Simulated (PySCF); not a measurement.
Shieldings and the share of exact exchange

Molecule: SMILES FC1CC1, C3H5F.

Numbering as in the mapped SMILES `[F:1][CH:2]1[CH2:3][CH2:4]1` (H(Xn): hydrogen on atom n). Ha(C3), Ha(C4) are cis to F1 on the ring; Hb(C3), Hb(C4) are trans to F1 on the ring.

GIAO shieldings (ppm, equivalent atoms averaged) in PySCF 2.14 on the PBE0-D3(BJ)/def2-SVP geometry, basis pcSseg-2, gas phase, non-relativistic:

| functional | exact exchange (%) | σ(F1) | σ(C2) | σ(C3/C4) |
| --- | --- | --- | --- | --- |
| BLYP | 0 | 391.6 | 100.5 | 167.5 |
| BP86 | 0 | 396.1 | 105.2 | 171.7 |
| PBE | 0 | 394.1 | 105.3 | 172.1 |
| B3LYP | 20 | 404.8 | 107.5 | 172.3 |
| PBE0 | 25 | 409.7 | 113.5 | 177.5 |
| BHandHLYP | 50 | 420.6 | 116.7 | 178.5 |
| HF | 100 | 441.7 | 131.0 | 187.6 |

Q: Fit each shielding as a line in the percentage of exact exchange.

A: σ(F1) = 394.9 + 0.48 x (rms 1.9 ppm); σ(C2) = 103.8 + 0.27 x (rms 2.0 ppm); σ(C3/C4) = 170.6 + 0.17 x (rms 1.8 ppm). The functionals also differ in their semilocal parts, which the line can't hold; Hartree–Fock has no correlation at all.

Q: What does the line predict for mPW1PW91 (25 %), and what does the run give?

A: σ(F1): 406.9 predicted, 410.3 computed; σ(C2): 110.5 predicted, 112.8 computed; σ(C3/C4): 174.8 predicted, 176.8 computed ppm.

Run times: 8 timed runs behind this (inputs of 9 atoms) took 5 to 16 s of wall time each (median 11 s), on one thread of Arm Neoverse V2. For example: HF/pcSseg-2 NMR shielding, 5 s; PBE0/pcSseg-2 NMR shielding, 11 s; BP86/pcSseg-2 NMR shielding, 16 s; PBE/pcSseg-2 NMR shielding, 16 s. This isn't a like-for-like benchmark. The hosts were shared with other jobs, which can slow a run.
